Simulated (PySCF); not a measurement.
Compound: C₅H₇N.
SMILES with atom numbers: `[CH3:1][n:2]1[cH:3][cH:4][cH:5][cH:6]1` (hydrogens: H7, H8, H9 on C1; H10 on C3; H11 on C4; H12 on C5; H13 on C6)

Theory: PySCF, PBE0-D3(BJ)/def2-SVP geometry optimisation, gas phase.

Question: List the bond lengths and angles at this level.

Answer: 
| bond | length (Å) | order |
| --- | --- | --- |
| C1–N2 | 1.439 | single |
| N2–C3, N2–C6 | 1.369 | aromatic |
| C3–C4, C5–C6 | 1.379 | aromatic |
| C4–C5 | 1.421 | aromatic |
| C1–H7, C1–H8, C1–H9 | 1.100 | single |
| C3–H10, C6–H13 | 1.088 | single |
| C4–H11, C5–H12 | 1.088 | single |

Bonds in one row agree within 0.01 Å and their mean is given. Orders are formal, as drawn. A selection of angles:
| angle | degrees |
| --- | --- |
| N2–C1–H7 | 109.7 |
| N2–C1–H8 | 111.9 |
| H7–C1–H8 | 108.5 |
| H8–C1–H9 | 108.6 |
| C1–N2–C3 | 125.3 |
| C3–N2–C6 | 109.1 |
| N2–C3–C4 | 108.4 |
| N2–C3–H10 | 120.8 |
| C4–C3–H10 | 130.9 |
| C3–C4–C5 | 107.1 |
| C3–C4–H11 | 125.9 |
| C5–C4–H11 | 127.0 |

The C–C distances run from 1.379 Å (C5–C6, aromatic) to 1.421 Å (C4–C5, aromatic), a spread of 0.042 Å. The 3 C–N bonds span 1.368 Å (N2–C6, aromatic) to 1.439 Å (C1–N2, drawn single), a spread of 0.071 Å. N2 (pyrrole-type nitrogen) is planar (angles 125.4°, 125.3° and 109.1°, sum 359.8°, 0.03 Å off the plane of its three neighbours). Of the pairs four or more bonds apart, H7···H13 is among the closest relative to their van der Waals radii: 2.51 Å, 105 % of the sum of Bondi's values. The 5-membered ring N2–C3–C4–C5–C6 has internal angles of 107.0° to 109.1°; it is planar, 0.00 Å rms from its mean plane, widest ring torsion 0°. The 6 heavy atoms lie in one plane (0.020 Å rms).

Point group: near Cs, missed by 0.13 Å at most; the miss may be what the optimiser left on a soft mode. PBE0-D3(BJ)/def2-SVP frequencies: not computed here.

Run time: the PBE0-D3(BJ)/def2-SVP geometry optimisation behind this (13 atoms in its input) took 41 s on one thread of Arm Neoverse V1, with a peak memory of 0.49 GiB. The host was shared, so the time is rough.
